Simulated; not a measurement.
Species: C2H4N, net charge -1, singlet state. It need not be the lowest isomer of its formula. Whether it binds its extra electron was not tested at this geometry. 
Geometry from a B3LYP-D3(BJ)/def2-TZVP optimisation:
```xyz
7

C     -0.0006    -0.3118     0.7401
N      0.0294     0.9117     0.0034
C     -0.0193    -0.3058    -0.7423
H     -0.9158    -0.6450     1.2788
H     -0.9479    -0.6346    -1.2604
H      0.9048    -0.7036     1.2555
H      0.8726    -0.6932    -1.2837
```
Charge -1, spin multiplicity 1.

Basis-set convergence of Hartree-Fock and CCSD correlation energies (hartree) with the program. Correlated levels leave the core frozen unless marked. No spin-orbit coupling. No relativistic terms. This anion needs diffuse functions, which these sets lack.

```tsv
basis	functions	E(HF)	E(corr, CCSD)
cc-pVDZ	-	-132.38294	-0.48467
cc-pVTZ	146	…	…
```

Problem. Fill in the missing entries.

Solution. 
- cc-pVTZ, E(HF): -132.42825
- cc-pVTZ, E(corr, CCSD): -0.58227
